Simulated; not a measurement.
Reaction: CH4S (methanethiol, SMILES SC) → CH3S (SMILES [CH2]S, doublet) + H (doublet) (the C-H bond breaks)
Each species at its own B3LYP-D3(BJ)/def2-TZVP minimum.

Total energies in hartree. UHF or UKS for unpaired electrons; spin-orbit terms are left out. Correlated methods leave the cores frozen. No relativity. Where a partner has so few electrons that a lower coupled-cluster level is exact, that level stands in.

```tsv
species	HF/cc-pV(T+d)Z	CCSD(T)/cc-pV(T+d)Z	HF/cc-pV(Q+d)Z	CCSD(T)/cc-pV(Q+d)Z	CCSD(T)/cc-pV(D+d)Z	CCSDT(Q)/cc-pV(D+d)Z
1: CH4S (SMILES CS)	-437.75855	-438.17177	-437.76503	-438.20283	-438.06168	-438.06294
2: CH3S (SMILES S[CH2], doublet)	-437.13154	-437.50973	-437.13813	-437.53984	-437.40484	-437.40627
3: H (doublet)	-0.49981	-0.49981	-0.49995	-0.49995	-0.49928	-0.49928
```

Problem. Work out the bond dissociation energy (enthalpy at 298 K, B3LYP-D3(BJ) rigid-rotor harmonic-oscillator terms) in kcal/mol: take Hartree-Fock from cc-pV(Q+d)Z, extrapolate the CCSD(T) correlation energy as X^-3 (X = 3, 4), and add CCSDT(Q) - CCSD(T) in cc-pV(D+d)Z. The further terms named in the bracket sum to -0.01173 hartree. 1 hartree = 627.51 kcal/mol.

Solution. 
Species 1: correlation (64·(-0.43780) - 27·(-0.41322))/37 = -0.45574; step -0.00126; E1 = -437.76503 + (-0.45574) + (-0.00126) = -438.22203
Species 2: correlation (64·(-0.40171) - 27·(-0.37819))/37 = -0.41887; step -0.00143; E2 = -437.13813 + (-0.41887) + (-0.00143) = -437.55843
Species 3: correlation (64·(0.00000) - 27·(0.00000))/37 = 0.00000; step +0.00000; E3 = -0.49995 + (0.00000) + (+0.00000) = -0.49995
-1·E1 +1·E2 +1·E3 -0.01173 = 0.15192 hartree = 95.3 kcal/mol.
